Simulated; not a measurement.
**Rock-salt LiBr: smallest direct gap on the k points sampled by level of theory**

No measured value is used here.

```tsv
level (code)	value (eV)
LDA+SOC	?
PBE	4.94
B3LYP (VWN-RPA form)	6.60
Hartree–Fock	13.12
G0W0@PBE	7.25 ± 0.004
```

### Question
Some entries are withheld; supply them.

### Answer

- LDA+SOC, value (eV): 4.46

Computed values are for a static lattice. Spin–orbit coupling is included only where a level's name says +SOC; with heavier elements it mostly lowers gaps and can invert bands.  A ± on a computed value is a rough bar: the spread of its extrapolation, a floor set from checks against published values, or a statistical error. Values are at the measured cell. Cutoffs and k meshes differ between the levels. The program's density-functional and Hartree–Fock values are scalar-relativistic unless marked +SOC, with PAW data made under PBE.
